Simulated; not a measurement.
Task: a composite energy at a relaxed geometry of AlH3SSi, SMILES [AlH]1[SiH2][S]1, with the DFT code, driven from Python. Give the script and its output. Use (for the species named): r2SCAN, def2-SVP basis, multiplicity 1.

`alh3ssi.xyz`
```text
6

Al   -1.21180   -0.66580   -0.33470
Si    0.77250    0.26660    0.41200
S    -0.84880    1.61680   -0.01970
H    -1.58230   -1.78070   -1.36190
H     1.86450    0.34720   -0.59230
H     1.04810    0.15180    1.85050
```

The script, `alh3ssi.py`:
```python
'''Relax AlH3SSi cheaply, then refine its energy.'''

import itertools

import dft as az
from ase.data import atomic_numbers, covalent_radii
import numpy as np


def main() -> None:
    geometry = az.Crystal.molecule_from_extxyz('alh3ssi.xyz')

    setup = geometry.calculation()
    setup = setup.basis(gaussian='def2-SVP')
    setup = setup.functional('r2scan')
    symbols = [site.symbol for site in geometry.cartesian_sites]
    start = np.array([site.position_ang for site in geometry.cartesian_sites], dtype=float)
    data = setup.relax(force_tolerance=0.01).run(threads=1, pin='off').report
    end = np.array(data['positions_ang'])
    # pairs closer than 1.2 times the sum of covalent radii, before or after
    radius = [covalent_radii[atomic_numbers[s]] for s in symbols]
    span = lambda where, i, j: np.linalg.norm(where[i] - where[j])
    bonded = [(i, j) for i, j in itertools.combinations(range(len(symbols)), 2) if min(span(start, i, j), span(end, i, j)) < 1.2 * (radius[i] + radius[j])]
    print('pair        before    after (A)')
    for i, j in bonded:
        print(f'{symbols[i]}{i}-{symbols[j]}{j}'.ljust(10), f'{span(start, i, j):8.4f} {span(end, i, j):8.4f}')
    for first, second in list(itertools.combinations(bonded, 2)):
        shared = set(first) & set(second)
        if shared and symbols[(j := shared.pop())] != 'H':
            i, k = sorted((set(first) | set(second)) - {j})
            u, v = end[i] - end[j], end[k] - end[j]
            angle = np.degrees(np.arccos(np.clip(u @ v / np.linalg.norm(u) / np.linalg.norm(v), -1, 1)))
            print(f'final angle {symbols[i]}{i}-{symbols[j]}{j}-{symbols[k]}{k}: {angle:.2f} deg')

    minimum = az.Crystal.molecule()
    for symbol, place in zip(symbols, end):
        minimum = minimum.atom(symbol, place.tolist())
    at_minimum = minimum.calculation()
    # MP2 extrapolated to the basis limit, plus the small-basis difference CCSD(T) - MP2
    level = lambda method, basis: at_minimum.basis(gaussian=basis).correlation(method).run(threads=1, pin='off').report
    small, large, cluster = level('mp2', 'cc-pVDZ'), level('mp2', 'cc-pVTZ'), level('ccsd_t', 'cc-pVDZ')
    corr = lambda each: (each['free_energy_ev'] - each['reference_energy_ev']) / 27.211386246
    mp2_limit = (27 * corr(large) - 8 * corr(small)) / 19
    pieces = {'HF / cc-pVTZ': large['reference_energy_ev'] / 27.211386246, 'MP2 correlation, DZ-TZ limit': mp2_limit, 'CCSD(T) - MP2 / cc-pVDZ': corr(cluster) - corr(small)}
    for name, value in pieces.items():
        print(f'{name:32s} {value:14.6f} Ha')
    print(f'{"sum":32s} {sum(pieces.values()):14.6f} Ha')
    print('T1 diagnostic', round(cluster['correlation']['coupled_cluster']['t1_diagnostic'], 4))


if __name__ == '__main__':
    main()
```

`python alh3ssi.py` gives:
```text
pair        before    after (A)
Al0-Si1      2.3161   2.3280
Al0-S2       2.3327   2.1792
Al0-H3       1.5606   1.5755
Si1-S2       2.1536   2.2309
Si1-H4       1.4858   1.4942
Si1-H5       1.4692   1.4942
final angle Si1-Al0-S2: 59.23 deg
final angle Si1-Al0-H3: 164.61 deg
final angle Al0-Si1-S2: 57.06 deg
final angle Al0-Si1-H4: 125.27 deg
final angle Al0-Si1-H5: 125.28 deg
final angle S2-Al0-H3: 136.16 deg
final angle Al0-S2-Si1: 63.71 deg
final angle S2-Si1-H4: 112.09 deg
final angle S2-Si1-H5: 112.09 deg
final angle H4-Si1-H5: 108.79 deg
HF / cc-pVTZ                        -930.195682 Ha
MP2 correlation, DZ-TZ limit          -0.398600 Ha
CCSD(T) - MP2 / cc-pVDZ               -0.052651 Ha
sum                                 -930.646933 Ha
T1 diagnostic 0.0169
```

Reading the output:
- These settings explore the input space; basis and method may be short of convergence.
- The sum leaves out core correlation, relativity, the Hartree-Fock basis error and zero-point energy; a DZ-TZ extrapolation is rough.
- Inner cores stay frozen, so this is valence correlation.
- For Al to Cl the sets with a tight d function, cc-pV(X+d)Z, are usual.
- An extrapolation from small basis sets is rough.
- Timing: 45 s on 1 thread of Arm Neoverse V1 (shared host), peak memory 0.33 GiB.

(A comment or docstring line of the script was reworded after the run, the code is as it ran.)
